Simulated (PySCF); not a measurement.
## Frontier orbitals and the lowest excitations

Species: 2-butanethiol, C4H10S.
Z-matrix (Å and degrees, GFN2-xTB geometry), rows numbered from 1:
```
C 
C   1  1.5249
C   2  1.5255  1  112.70
C   3  1.5192  2  113.77  1   -66.30
S   3  1.8397  2  109.59  1   170.28
H   1  1.0872  2  109.87  3  -174.33
H   1  1.0878  2  110.58  3   -54.73
H   1  1.0869  2  111.17  3    65.98
H   2  1.0925  1  109.14  3   120.63
H   2  1.0935  1  109.53  3  -121.70
H   3  1.0932  2  109.87  1    57.61
H   4  1.0875  3  110.37  2    67.25
H   4  1.0877  3  110.33  2  -173.05
H   4  1.0890  3  110.46  2   -53.02
H   5  1.3313  3   95.86  2    64.96
```

Level of theory: PySCF, TDDFT CAM-B3LYP/def2-SVPD, vertical, gas phase, core orbitals frozen in the response.

Kohn–Sham orbitals with the atoms that hold most of them (Löwdin shares over 4%, at most four atoms; ? is withheld):

| orbital | ε (eV) | atoms |
| --- | --- | --- |
| HOMO-3 | -11.08 | C2 21%, C3 20%, H10 12%, H11 12% |
| HOMO-2 | -10.96 | C2 26%, H9 15%, C1 14%, C3 12% |
| HOMO-1 | -10.11 | ? |
| HOMO | ? | ? |
| LUMO | 1.12 | S5 32%, C4 9%, H15 9%, C1 8% |
| LUMO+1 | 1.40 | S5 66%, H15 11%, C3 5% |
| LUMO+2 | 1.78 | S5 28%, C1 18%, H8 9%, H12 8% |

(1) Give the leading atoms of the HOMO.

(2) Which atoms hold the HOMO-1, and with what shares?

(3) What is the HOMO energy, and the HOMO–LUMO gap?

## Answers

(1) S5 (bonded to C and H) 75%; C3 (bonded to 2 C, S and H) 8%; H15 (bonded to S) 6%.

(2) S5 (bonded to C and H) 49%; C3 (bonded to 2 C, S and H) 16%; C4 (bonded to C and 3 H) 8%; C2 (bonded to 2 C and 2 H) 7%. By element: sulfur 49%, carbon 31% or more.

(3) ε(HOMO) = -8.07 eV; the gap is 9.19 eV (0.3377 hartree).

How does S1 compare with the orbital gap of 9.19 eV?

S1 is at 5.51 eV (f = 0.0047), 3.67 eV below the gap, made of HOMO→LUMO (58%), HOMO→LUMO+2 (31%). Without the coupling terms of the response equations the lowest excitation would equal the gap.

Next come S2 at 6.21 eV (f 0.035), HOMO→LUMO+1 (82%); S3 at 6.95 eV (f 0.014), HOMO→LUMO+3 (66%), HOMO→LUMO+2 (11%), HOMO→LUMO (8%); S4 at 7.39 eV (f 0.020), HOMO→LUMO+2 (30%), HOMO→LUMO+3 (25%), HOMO→LUMO (25%); S5 at 7.57 eV (f 0.024), HOMO→LUMO+4 (85%).

One conformer stands for the species.

Timing: the TDDFT CAM-B3LYP/def2-SVPD run behind this (15 atoms in its input) needed 26 s (wall time) on one thread of Arm Neoverse V2, with a peak memory of 0.81 GiB. The host was shared, so the time is rough.
